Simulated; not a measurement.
A run for the program: R-RI-MP2/def2-QZVPPD on H2S (SMILES S) with ghost functions. Files ending in .json are basis or fitting sets from the Basis Set Exchange.

Input:
```yaml
crystal:
  periodic: [false, false, false]
  atoms:
    - {symbol: S, position_ang: [0.15622602, -0.37545103, -0.31384901]}
    - {symbol: H, position_ang: [0.27778211, -1.63364362, 0.13843912]}
    - {symbol: H, position_ang: [-1.17203866, -0.37163864, -0.11926021]}
basis:
  gaussian:
    orbitals: def2-QZVPPD.json
    fitting: {mean_field: def2-universal-JKFIT, correlation: def2-QZVPPD-RIFIT.json}
    ghost_atoms:
      - {symbol: Ge, position_ang: [-0.00979652, 0.18848539, 3.50021549]}
      - {symbol: H, position_ang: [-0.13759747, 0.33894849, 5.02658266]}
      - {symbol: H, position_ang: [-1.01675587, -0.86828753, 3.02072129]}
      - {symbol: H, position_ang: [1.41466098, -0.26275115, 3.15253350]}
      - {symbol: H, position_ang: [-0.31478906, 1.53383120, 2.82948804]}
magnetization: {spin_polarized: false}
correlation: {method: mp2, electrons: outside_noble_gas}
scf: {lower_state_search: off}
```

### Question
Give the final energy of this run.

### Answer
-398.9271 hartree.

### Question
How many basis functions does it have, and what does it roughly cost on one machine?

### Answer
372 functions; about 6 core-seconds (a rough figure).
